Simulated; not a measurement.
System: sum formula SiN₃H₅Cl (charge 0, doublet). It need not be the lowest isomer of its formula. 
Structure (B3LYP-D3(BJ)/def2-TZVP minimum search):
```xyz
10

N      0.4311     1.4595    -1.1090
Si     0.0915    -0.0748    -0.3532
N      1.3933    -1.1539    -0.1979
N     -1.1129    -0.8694    -1.2497
Cl    -0.3861     0.4580     1.6055
H     -0.3895     2.0547    -1.2445
H      2.0278    -1.0731     0.5797
H      1.8482    -1.5205    -1.0194
H     -1.2671    -1.8594    -1.1429
H     -1.9166    -0.3936    -1.6245
```
Charge 0, spin multiplicity 2.


Quantity: enthalpy of formation at 298 K (from the atomisation energy, B3LYP-D3(BJ)/def2-TZVP harmonic zero-point and thermal terms from the program, and the atoms' enthalpies of formation in the G2/97 table, which holds older values for B and Si; no spin-orbit terms, and no core term in the frozen-core levels), in kcal/mol. Correlated levels leave the core frozen unless marked. Open shells are spin-unrestricted. Spin-orbit coupling is left out. Non-relativistic. The coupled-cluster limit lacks core correlation, which all-electron functionals hold. CBS marks a two-point X^-3 extrapolation of the correlation energy; Hartree-Fock from the larger set.

```tsv
level	program	enthalpy of formation at 298 K (kcal/mol)
HF/cc-pV(Q+d)Z	unnamed code	217.9
SVWN5/def2-TZVPD	unnamed code	-174.5
revPBE-D3(BJ)/def2-TZVPD	unnamed code + dftd3	-44.0
B97M-V/def2-TZVPD	unnamed code	-53.2
B3LYP-D3(BJ)/def2-TZVPD	unnamed code + dftd3	-55.1
B3LYP-D4/def2-TZVPD	unnamed code + dftd4	-54.5
PBE0-D4/def2-TZVP	unnamed code + dftd4	-47.5
```

Question: What does CCSD(T)/CBS(cc-pV(T+d)Z,cc-pV(Q+d)Z) give?

Answer: -51.2 kcal/mol, so PBE0-D4/def2-TZVP differs from it by 3.7 kcal/mol.
